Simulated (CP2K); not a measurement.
# C2H4O2 (glycolaldehyde), step by step, part 2 of 2

CP2K 2026.2.

**5. The doublet cation: energy and gradient at UHSE06/DZVP-MOLOPT-PBE0-GTH (core potential, admm exchange PBEX, admm type ADMM2) (run 8)**

Input file run.inp:

```
&GLOBAL
 PROJECT_NAME run
 RUN_TYPE ENERGY_FORCE
 PRINT_LEVEL MEDIUM
&END GLOBAL
&FORCE_EVAL
 METHOD QS
 &DFT
  BASIS_SET_FILE_NAME BASIS_MOLOPT_UZH
  BASIS_SET_FILE_NAME BASIS_ADMM_UZH
  POTENTIAL_FILE_NAME POTENTIAL_UZH
  CHARGE 1
  MULTIPLICITY 2
  LSD T
  ! Quickstep
  &QS
   METHOD GPW
   EPS_DEFAULT 1.0E-10
  &END QS
  ! real-space grids
  &MGRID
   CUTOFF 800
   REL_CUTOFF 50
   NGRIDS 4
  &END MGRID
  ! isolated system
  &POISSON
   PERIODIC NONE
   POISSON_SOLVER MULTIPOLE
  &END POISSON
  &SCF
   SCF_GUESS ATOMIC
   EPS_SCF 1.0E-06
   MAX_SCF 30
   &OT
    MINIMIZER DIIS
    PRECONDITIONER FULL_ALL
   &END OT
   &OUTER_SCF
    EPS_SCF 1.0E-06
    MAX_SCF 8
   &END OUTER_SCF
  &END SCF
  ! exchange and correlation
  &XC
   &XC_FUNCTIONAL
    &HYB_GGA_XC_HSE06
    &END HYB_GGA_XC_HSE06
   &END XC_FUNCTIONAL
   ! exact exchange
   &HF
    FRACTION 0.25
    &SCREENING
     EPS_SCHWARZ 1.0E-09
    &END SCREENING
    &INTERACTION_POTENTIAL
     POTENTIAL_TYPE SHORTRANGE
     OMEGA 0.11
    &END INTERACTION_POTENTIAL
    &MEMORY
     MAX_MEMORY 1750
    &END MEMORY
   &END HF
  &END XC
  &AUXILIARY_DENSITY_MATRIX_METHOD
   ADMM_TYPE ADMM2
   EXCH_CORRECTION_FUNC PBEX
  &END AUXILIARY_DENSITY_MATRIX_METHOD
  ! extra output
  &PRINT
   &MOMENTS
    PERIODIC F
    REFERENCE COM
    MAX_MOMENT 1
   &END MOMENTS
   &MO_CUBES
    NLUMO 1
    NHOMO -1
    WRITE_CUBE F
   &END MO_CUBES
   &HIRSHFELD OFF
   &END HIRSHFELD
  &END PRINT
 &END DFT
 ! structure
 &SUBSYS
  &CELL
   ABC 9.5 9 9.7
   PERIODIC NONE
  &END CELL
  &COORD
   O     -0.677400    -0.184900    -1.577900
   C      0.186000     0.292000    -0.889600
   C      0.244700     0.041200     0.584700
   O     -0.787900    -0.777200     1.017500
   H      0.977600     0.938900    -1.315800
   H      1.230800    -0.397100     0.808100
   H      0.225200     1.020400     1.089600
   H     -1.306900    -0.990500     0.227600
  &END COORD
  &TOPOLOGY
   &CENTER_COORDINATES
   &END CENTER_COORDINATES
  &END TOPOLOGY
  &KIND O
   BASIS_SET ORB DZVP-MOLOPT-PBE0-GTH-q6
   BASIS_SET AUX_FIT admm-dzp-q6
   POTENTIAL GTH-PBE0-q6
  &END KIND
  &KIND C
   BASIS_SET ORB DZVP-MOLOPT-PBE0-GTH-q4
   BASIS_SET AUX_FIT admm-dzp-q4
   POTENTIAL GTH-PBE0-q4
  &END KIND
  &KIND H
   BASIS_SET ORB DZVP-MOLOPT-PBE0-GTH-q1
   BASIS_SET AUX_FIT admm-dzp-q1
   POTENTIAL GTH-PBE0-q1
  &END KIND
 &END SUBSYS
 &PRINT
  &FORCES ON
  &END FORCES
 &END PRINT
&END FORCE_EVAL
```

Run with:

```sh
OMP_NUM_THREADS=2 cp2k.psmp -i run.inp -o run.out
```

What it wrote (excerpt; [...] marks lines left out):

```text
CP2K| version string:                                       CP2K version 2026.2
[...]
 GLOBAL| Method name                                                        CP2K
[...]
 GLOBAL| Run type                                                   ENERGY_FORCE
[...]
 DFT| Spin unrestricted (spin-polarized) Kohn-Sham calculation               UKS
 DFT| Multiplicity                                                             2
[...]
 DFT| Charge                                                                   1
[...]
 FUNCTIONAL| HYB_GGA_XC_HSE06:
[...]
 QS| Method:                                                                 GPW
[...]
 QS| Density cutoff [a.u.]:                                                400.0
[...]
 QS| Relative density cutoff [a.u.]:                                        25.0
[...]
                             - Atoms:                                          8
[...]
                             - Spherical basis functions:                     72
[...]
 Number of electrons:                                                         12
[...]
     1 OT DIIS     0.15E+00   11.8     0.09316207       -43.0635160834 -4.31E+01
[...]
     4 OT DIIS     0.15E+00   11.1     0.00000071       -45.3529511037 -2.75E-09
  *** SCF run converged in     4 steps ***
[...]
  Overlap energy of the core charge distribution:               0.00000145728194
  Self energy of the core charge distribution:               -114.49284539073798
  Core Hamiltonian energy:                                     33.51306185249761
  Hartree energy:                                              47.09615539543431
  Exchange-correlation energy:                                 -9.37569695109588
  Hartree-Fock Exchange energy:                                -2.09362746711716
  Total energy:                                               -45.35295110373717
[...]
  Dipole moment [Debye]
    X=  0.2767146E+01 Y=  0.1919100E+01 Z= -0.5129663E+00  Total=      3.4063437
[...]
 HOMO - LUMO gap [eV] :    0.768326
[...]
 ENERGY| Total FORCE_EVAL ( QS ) energy [hartree]            -45.352951102346132
[...]
```

It took 6.8 min on 2 threads of Arm Neoverse V2, shared host; peak memory 3 GiB.

**6. Overview of the runs**

| run | level | cutoff | iteration cap | partner | energy (Eh) | HOMO energy (eV) | LUMO energy (eV) | largest force (eV/Å) | wall time |
| --- | --- | --- | --- | --- | --- | --- | --- | --- | --- |
| 1 | HSE06/DZVP-MOLOPT-PBE0-GTH (core potential, admm exchange PBEX, admm type ADMM2) | 350 | 80 | base | -45.744555 | -7.62 | -1.62 | 1.416 | 31 s |
| 2 | UHSE06/DZVP-MOLOPT-PBE0-GTH (core potential, admm exchange PBEX, admm type ADMM2) | 350 | 30 | cation | -45.352862 | -14.40 | -13.64 | 0.954 | 2 min |
| 3 | HSE06/DZVP-MOLOPT-PBE0-GTH (core potential, admm exchange PBEX, admm type ADMM2) | 450 | 80 | base | -45.744606 | -7.62 | -1.62 | 1.516 | 41 s |
| 4 | UHSE06/DZVP-MOLOPT-PBE0-GTH (core potential, admm exchange PBEX, admm type ADMM2) | 450 | 30 | cation | -45.352917 | -14.40 | -13.63 | 0.954 | 2.7 min |
| 5 | HSE06/DZVP-MOLOPT-PBE0-GTH (core potential, admm exchange PBEX, admm type ADMM2) | 600 | 80 | base | -45.744589 | -7.62 | -1.62 | 1.512 | 62 s |
| 6 | UHSE06/DZVP-MOLOPT-PBE0-GTH (core potential, admm exchange PBEX, admm type ADMM2) | 600 | 30 | cation | -45.352899 | -14.40 | -13.63 | 0.954 | 4 min |
| 7 | HSE06/DZVP-MOLOPT-PBE0-GTH (core potential, admm exchange PBEX, admm type ADMM2) | 800 | 80 | base | -45.744650 | -7.62 | -1.62 | 1.437 | 1.7 min |
| 8 | UHSE06/DZVP-MOLOPT-PBE0-GTH (core potential, admm exchange PBEX, admm type ADMM2) | 800 | 30 | cation | -45.352951 | -14.40 | -13.64 | 0.954 | 6.8 min |

Convergence of the total energy of singlet C2H4O2 with the cutoff, against the last point:

| cutoff | from the last (mEh) | wall time |
| --- | --- | --- |
| 350 Ry | +0.095 | 31 s |
| 450 Ry | +0.044 | 41 s |
| 600 Ry | +0.062 | 62 s |
| 800 Ry | +0.000 | 1.7 min |

Convergence of the dipole moment of singlet C2H4O2 with the cutoff, against the last point:

| cutoff | from the last (D) | wall time |
| --- | --- | --- |
| 350 Ry | -0.0001 | 31 s |
| 450 Ry | +0.0000 | 41 s |
| 600 Ry | -0.0001 | 62 s |
| 800 Ry | +0.0000 | 1.7 min |

**7. Summary of results**

What follows sums up all 2 parts.

| quantity | value |
| --- | --- |
| doublet cation, run 8: total energy | -45.35295 Eh |
| doublet cation, run 8: HOMO energy (highest over α and β) | -14.40 eV |
| doublet cation, run 8: LUMO energy (lowest over α and β) | -13.64 eV |
| doublet cation, run 8: ⟨S²⟩ | 0.758 |
| doublet cation, run 8: largest force on an atom | 0.954 eV/Å |
| vertical ionisation energy (to the doublet cation) (run 1, cutoff 350) | 10.659 eV |
| vertical ionisation energy (to the doublet cation) (run 3, cutoff 450) | 10.658 eV |
| vertical ionisation energy (to the doublet cation) (run 5, cutoff 600) | 10.658 eV |
| vertical ionisation energy (to the doublet cation) (run 7, cutoff 800) | 10.659 eV |

**Reading.** The vertical ionisation energy comes to 10.66 eV (1028 kJ/mol). −ε(HOMO) before ionisation, 7.62 eV, is 3.04 eV below this ionisation energy. Removing an electron at fixed nuclei costs 10.66 eV (1028 kJ/mol). The negative HOMO energy of the first species, 7.62 eV, lies 3.04 eV below that difference. The vertical ionisation energy comes to 10.66 eV (246 kcal/mol). All runs together took 19 min, the longest 6.8 min.
